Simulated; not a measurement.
A run for the program: R-PBE/def2-TZVPPD on CH2O (SMILES C=O) with ghost functions, monomers drawn apart or pushed together. Files ending in .json are basis or fitting sets from the Basis Set Exchange.

Input:
```yaml
crystal:
  periodic: [false, false, false]
  atoms:
    - {symbol: C, position_ang: [0.39168889, -0.27633508, -0.19057550]}
    - {symbol: O, position_ang: [0.82725571, 0.51951869, 0.59446591]}
    - {symbol: H, position_ang: [-0.25214035, -1.11790492, 0.12813184]}
    - {symbol: H, position_ang: [0.61155921, -0.20924052, -1.27282901]}
basis:
  gaussian:
    orbitals: def2-TZVPPD.json
    ghost_atoms:
      - {symbol: Ge, position_ang: [-0.07746490, -0.17600532, 3.30239195]}
      - {symbol: H, position_ang: [-0.64375901, -1.15091700, 2.25640506]}
      - {symbol: H, position_ang: [-0.56406964, 1.24770572, 3.00951613]}
      - {symbol: H, position_ang: [1.45426439, -0.23614473, 3.29889000]}
      - {symbol: H, position_ang: [-0.59514481, -0.61063208, 4.68685457]}
hamiltonian:
  xc: {name: PBE}
scf: {lower_state_search: off}
```

**Question.** Give the final energy of this run.

**Answer.** -114.4209 hartree.
